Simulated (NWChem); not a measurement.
Molecule: phenol (C6H6O); SMILES Oc1ccccc1

```xyz
13

O     -0.0645    -2.2967     0.0000
C     -0.0088    -0.9477     0.0000
C     -1.2185    -0.2438     0.0000
C     -1.2100     1.1470     0.0000
C     -0.0064     1.8549     0.0000
C      1.1955     1.1504     0.0000
C      1.1999    -0.2435     0.0000
H      0.8308    -2.6511     0.0000
H     -2.1524    -0.8095     0.0000
H     -2.1605     1.6867     0.0000
H     -0.0069     2.9469     0.0000
H      2.1472     1.6880     0.0000
H      2.1477    -0.7918     0.0000
```
Atoms are numbered in this order, from 1.

Computed with NWChem. Pople sets run with spherical d functions. The geometry was optimised at PBE0/def2-SVP. B3LYP is NWChem's, with the RPA form of VWN correlation.

Problem. Order these by “dipole (D)”, lowest first: B3LYP/def2-SVPD; B3LYP/STO-3G; B3LYP/3-21G.

Solution. B3LYP/def2-SVPD (1.29), B3LYP/STO-3G (1.37), B3LYP/3-21G (1.49)
